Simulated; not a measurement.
Cost and result for the atomization energy of `NC(C=O)CF` (12 atoms, 11 bonds).

Z-matrix (Å, degrees):
```
C
C 1 1.519
N 1 1.439 2 115.2
C 1 1.511 2 110.5 3 126.9
H 1 1.104 2 104.6 3 -120.4
O 2 1.197 1 123.8 3 6.4
H 2 1.113 1 115.1 3 -175.7
H 3 1.014 1 109.0 2 74.0
H 3 1.014 1 109.5 2 -41.1
F 4 1.385 1 109.6 2 -65.3
H 4 1.092 1 110.2 2 176.1
H 4 1.094 1 111.3 2 53.9
```

Total charge 0; spin multiplicity 1. The structure was optimised at the PBE0-D4/def2-TZVP level. It is one conformer, not always the lowest. Program: an electronic-structure code. All runs use 4 threads of a server CPU on a shared host. Times are those of one run each, without the atoms' runs, and a repeat can differ threefold. Electronic energies, without spin–orbit coupling; frozen cores. CCSD(T)/CBS adds CCSD(T) − MP2 in def2-TZVPP to the MP2 limit, and its time is that of the two runs behind it. T1 = 0.013. HSE06 is the plane-wave form, built on full-range PBE exchange.

CCSD(T)/CBS is a level of theory with its own doubt, some kJ/mol a heavy atom from the limit and from the frozen cores, so smaller differences don't rank the functionals.

| level | functions | wall time | atomization (kJ/mol) | difference from CCSD(T)/CBS | per bond |
| --- | --- | --- | --- | --- | --- |
| revPBE-D4/def2-TZVPP | 270 | 2.3 s | 4822.6 | 28.8 | 2.6 |
| BLYP-D4/def2-TZVPP | 270 | 2.6 s | 4830.7 | 36.9 | 3.4 |
| BHLYP-D4/def2-TZVPP | 270 | 3.5 s | 4603.4 | -190.4 | -17.3 |
| HSE06-D4/def2-TZVPP | 270 | 3.7 s | 4832.4 | 38.6 | 3.5 |
| CAM-B3LYP-D4/def2-TZVPP | 270 | 3.8 s | 4830.6 | 36.8 | 3.3 |
| r2SCAN-D4/def2-TZVPP (with forces) | 270 | 6 s | 4803.6 | 9.8 | 0.9 |
| r2SCANh-D4/def2-TZVPP | 270 | 6 s | 4760.3 | -33.5 | -3.0 |
| B97M-V/def2-TZVPP | 270 | 11 s | 4793.9 | 0.1 | 0.0 |
| CCSD(T)/def2-SVP | 114 | 11 s | 4555.5 | -238.3 | -21.7 |
| ωB97M-V/def2-TZVPP (with forces) | 270 | 13 s | 4818.7 | 24.9 | 2.3 |
| MP2/def2-QZVPP | 522 | 40 s | 4852.9 | 59.1 | 5.4 |
| CCSD(T)/def2-TZVPP | 270 | 5.7 min | 4661.2 | -132.6 | -12.1 |
| CCSD(T)/CBS(def2) | – | 6.4 min | 4793.8 | 0.0 | 0.0 |

From BLYP to BHLYP (50 % exact exchange), in def2-TZVPP and without D4, the atomization energy moves by −201.7 kJ/mol: exact exchange takes away binding that semilocal exchange gives to molecules. Leaving LDA and LC-ωPBE aside and taking each functional with its dispersion term where it has one, the values spread over 363.1 kJ/mol, from BHLYP-D4 to PBE-D4. LDA lies +678.0 kJ/mol from PBE without D4, its usual overbinding. The D4 term adds +34.3 kJ/mol with B3LYP and +18.0 kJ/mol with PBE0; it sums over pairs of atoms, weighted by their polarisabilities, and B3LYP, whose exchange is more repulsive, gets the larger term.

B3LYP here is the variant with VWN-RPA as its local correlation; programs differ in this.
